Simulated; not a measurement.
in.yaml

```yaml
crystal:
  periodic: [false, false, false]
  atoms:
    - {symbol: Al, position_ang: [0.000000, 0.000000, 0.793038]}
    - {symbol: C, position_ang: [0.000000, 0.000000, -1.429404]}
    - {symbol: H, position_ang: [0.000000, 1.045502, -2.097973]}
    - {symbol: H, position_ang: [0.000000, -1.045502, -2.097972]}
basis:
  gaussian: {orbitals: x2c-TZVPPall}
magnetization: {spin_polarized: false, initial_magnetization: 3}
correlation: {active_space: {ras: {orbitals: [3, 3, 89], electrons: 9, max_holes: 2, max_particles: 2}, fixed_orbitals: true}}
accuracy: high
nroots: 3
```

```sh
$ dft run in.yaml --threads 1 --pin off --events-out ev --progress --plain --max-ram 2393MiB
```

Task: What does the program do with this input?

Result: Refused. The input was made wrong on purpose (unknown input key), so the run isn't a sound calculation of what was asked.
```
Error: YAML parse error: error: line 13 column 1: unknown field `nroots`, expected one of crystal, accuracy, basis, kpoints, hamiltonian, magnetization, projection, total_charge, correlation, batch, efield, external_charges, scf, relax, neb, saddle, md, ramp, phonons, dielectric, real_time, elastic, magnetic_configurations, gw, evaluate, workflow, output, checkpoint, execution
  --> <input>:13:1
   |
11 | correlation: {active_space: {ras: {orbitals: [3, 3, 89], electron…
12 | accuracy: high
13 | nroots: 3
   | ^ unknown field `nroots`, expected one of crystal, accuracy, basis, kpoints, hamiltonian, magnetization, projection, total_charge, correlation, batch, efield, external_charges, scf, relax, neb, saddle, md, ramp, phonons, dielectric, real_time, elastic, magnetic_configurations, gw, evaluate, workflow, output, checkpoint, execution
```

Time and hardware: the run behind this (4 atoms in its input) lasted 0.03 s of wall time on one thread of Intel Xeon 6975P-C. The host was shared, and the program was a development build.
